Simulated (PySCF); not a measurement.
Job for PySCF: R-B3LYP/6-31G* on HCl, a point of a bond scan (R = 1.410 Å).

```python
from pyscf import gto, scf, dft, mp
from pyscf.data.elements import chemcore

mol = gto.M(
    atom='''
    Cl   -0.00000000   -0.00000000   -0.07122300
    H     0.00000000    0.00000000    1.33899244
    ''',
    basis='6-31g*',
    cart=True,
    charge=0, spin=0, verbose=3, max_memory=1800)
mf = dft.RKS(mol, xc='b3lyp')
mf.conv_tol = 1e-8
mf.max_cycle = 100
mf.kernel()
if not mf.converged:
    mf = mf.newton().run(mf.mo_coeff, mf.mo_occ)
```

Task: Predict the final total energy.

Result: -460.7890 hartree.
